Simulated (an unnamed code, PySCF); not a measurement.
System: sum formula H$_{4}$BN$_{2}$O (charge 0, doublet). It need not be the lowest isomer of its formula. SMILES: NB([NH])O
Geometry from a B3LYP-D3(BJ)/def2-TZVP (unnamed code) optimisation:
```
B
O 1 1.3792
H 2 0.9619 1 112.27
N 1 1.4099 2 118.36 3 -173.71
H 4 1.0037 1 123.45 2 179.16
H 4 1.0062 5 114.35 1 169.66
N 1 1.4601 2 118.95 3 2.54
H 7 1.0208 1 115.11 2 122.09
```
Charge 0, spin multiplicity 2.


Quantity: enthalpy of formation at 298 K (from the atomisation energy, B3LYP-D3(BJ)/def2-TZVP harmonic zero-point and thermal terms from PySCF, and the atoms' enthalpies of formation in the G2/97 table, which holds older values for B and Si; no spin-orbit terms, and no core term in the frozen-core levels), in eV. Valence correlation only, unless marked. UHF or UKS for open shells. No spin-orbit coupling. Non-relativistic. The coupled-cluster limit lacks core correlation, which all-electron functionals hold. CBS(X,Y): correlation extrapolated as X^-3; Hartree-Fock from the larger set.

| level | program | enthalpy of formation at 298 K (eV) |
|---|---|---|
| BLYP/def2-TZVPD | unnamed code | -3.25 |
| r2SCAN-D4/def2-TZVPD | unnamed code + dftd4 | -3.07 |
| PBE0-D3(BJ)/def2-TZVP | unnamed code + dftd3 | -3.03 |
| PBE0-D4/def2-TZVP | unnamed code + dftd4 | -3.03 |

### Question
Estimate the value at CCSD(T)/CBS(aug-cc-pVTZ,aug-cc-pVQZ) as computed with the unnamed code.

### Answer
-2.87 eV, so PBE0-D4/def2-TZVP differs from it by -0.16 eV.
